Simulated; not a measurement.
From input file to script: C3H5O, SMILES C[CH]C=O.

```yaml
crystal:
  periodic: [false, false, false]
  atoms:
    - { symbol: C, position_ang: [-1.1204, 0.0776, -0.015] }
    - { symbol: C, position_ang: [0.1797, -0.6398, -0.3538] }
    - { symbol: C, position_ang: [1.3683, 0.2391, -0.119] }
    - { symbol: O, position_ang: [1.6625, 0.5966, 1.0106] }
    - { symbol: H, position_ang: [-1.218, 0.9999, -0.6261] }
    - { symbol: H, position_ang: [-1.977, -0.5905, -0.2416] }
    - { symbol: H, position_ang: [-1.1478, 0.3426, 1.0636] }
    - { symbol: H, position_ang: [0.2724, -1.5742, 0.24] }
    - { symbol: H, position_ang: [1.9804, 0.5488, -0.9588] }
magnetization:
  spin_polarized: true
  initial_magnetization: 1
basis:
  gaussian:
    orbitals: cc-pVDZ
hamiltonian:
  xc: pbe
```

`deck_c3h5o.py`
```python
"""Run C3H5O from an input written out key by key."""

import dft as az

deck = {
    "crystal": {
        "periodic": [False, False, False],
        "atoms": [
            {"symbol": "C", "position_ang": [-1.1204, 0.0776, -0.015]},
            {"symbol": "C", "position_ang": [0.1797, -0.6398, -0.3538]},
            {"symbol": "C", "position_ang": [1.3683, 0.2391, -0.119]},
            {"symbol": "O", "position_ang": [1.6625, 0.5966, 1.0106]},
            {"symbol": "H", "position_ang": [-1.218, 0.9999, -0.6261]},
            {"symbol": "H", "position_ang": [-1.977, -0.5905, -0.2416]},
            {"symbol": "H", "position_ang": [-1.1478, 0.3426, 1.0636]},
            {"symbol": "H", "position_ang": [0.2724, -1.5742, 0.24]},
            {"symbol": "H", "position_ang": [1.9804, 0.5488, -0.9588]},
        ],
    },
    "magnetization": {"spin_polarized": True, "initial_magnetization": 1},
    "basis": {"gaussian": {"orbitals": "cc-pVDZ"}},
    "hamiltonian": {"xc": "pbe"},
}
session = az.Session.from_dict(deck)
report = session.plan(threads=1).execute().report

print("reference energy %16.6f eV" % report["reference_energy_ev"])
print("total energy     %16.6f eV" % report["free_energy_ev"])
print("occupied orbitals outside the frozen core (up, down):", report["n_occupied"], " frozen:", report["n_frozen"], " virtual:", report["n_virtual"])
symbols = ["C", "C", "C", "O", "H", "H", "H", "H", "H"]
```

```console
$ python deck_c3h5o.py
reference energy     -5230.877496 eV
total energy         -5230.877496 eV
occupied orbitals outside the frozen core (up, down): [16, 15]  frozen: 0  virtual: [65, 66]
```

Reading the output:
- Total energies depend on the basis set; only differences at equal settings carry meaning.
- The geometry is a force-field or estimated start, not a minimum of this method, and the basis set is short of its limit.
- The run takes the species as open-shell (spin multiplicity 2), which needn't be its ground state.
- Run time: 2.9 s on 1 thread of Arm Neoverse V1, on a shared host, peak memory 0.17 GiB.

(Lines on the test bed's own set-up are left out of the output.)
